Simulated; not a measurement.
Zinc-blende AlAs, treated with r²SCAN+rVV10 (plane waves, PAW).

Settings: plane-wave cutoff 560 eV, 10×10×10 k mesh, Fermi–Dirac smearing 0.01 eV, scalar-relativistic PAW data made under PBE.

Cell (relaxed at this level):

```cif
data_Al4As4
_chemical_formula_sum 'Al4 As4'
_space_group_name_H-M_alt 'F-43m'
_space_group_IT_number 216
_space_group_name_Hall 'F -4 2 3'
_cell_length_a 5.66451
_cell_length_b 5.66451
_cell_length_c 5.66451
_cell_angle_alpha 90.000
_cell_angle_beta 90.000
_cell_angle_gamma 90.000
loop_
_atom_site_label
_atom_site_type_symbol
_atom_site_symmetry_multiplicity
_atom_site_Wyckoff_symbol
_atom_site_fract_x
_atom_site_fract_y
_atom_site_fract_z
_atom_site_occupancy
Al1 Al 4 a 0.00000 0.00000 0.00000 1
As1 As 4 d 0.75000 0.75000 0.75000 1
```
(The calculation used a cell of 2 atoms; values per cell refer to that cell.)

Problem. Give the computed smallest direct gap on the k points sampled, band gap, width of the whole s-p valence band and pressure derivative B′ of the bulk modulus.

Solution. 
- smallest direct gap on the k points sampled: 2.66 eV
- band gap: 1.75 eV (indirect)
- width of the whole s-p valence band: 12.32 eV
- pressure derivative B′ of the bulk modulus: 4.2

Spin–orbit coupling is not included.

The computed numbers hold no vibrational or temperature effects.
